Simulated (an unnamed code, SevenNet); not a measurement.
**1T (CdI2-type) HfTe₂: properties by level of theory**

| level (code) | lattice constant a (Å) | lattice parameter c (Å) | enthalpy of formation (eV/atom) |
|---|---|---|---|
| SevenNet-l3i5 | 4.001 | 6.935 | -0.827 |
| PBE (unnamed code) | 3.977 | 7.206 | -0.826 |
| revPBE (unnamed code) | 4.025 | 9.666 | -0.860 |
| RPBE (unnamed code) | 4.040 | 9.043 | -0.851 |
| rVV10 (unnamed code) | 4.013 | 6.748 | -0.760 |

Caveats: an element that serves as reference has a cell well above its measured volume (revPBE, RPBE; under RPBE the chains of the tellurium reference have drifted far apart); the layers barely bind, so the energy is nearly flat along c and c is only loosely fixed, and the difference in c between these two levels means little (revPBE, RPBE); the cell comes from a level without a dispersion term, which matters for the spacing of layers, chains or molecules (PBE, revPBE, RPBE, and SevenNet-l3i5, which was trained on PBE data); the relaxation could not lower the start's symmetry, so the cell can be a saddle point above a distorted one (SevenNet-l3i5, PBE, revPBE, RPBE, rVV10). The unnamed code's density-functional and Hartree–Fock values are scalar-relativistic unless marked +SOC, with PAW data made under PBE.

The computed numbers hold no vibrational or temperature effects.

The unnamed code is a first-principles code.
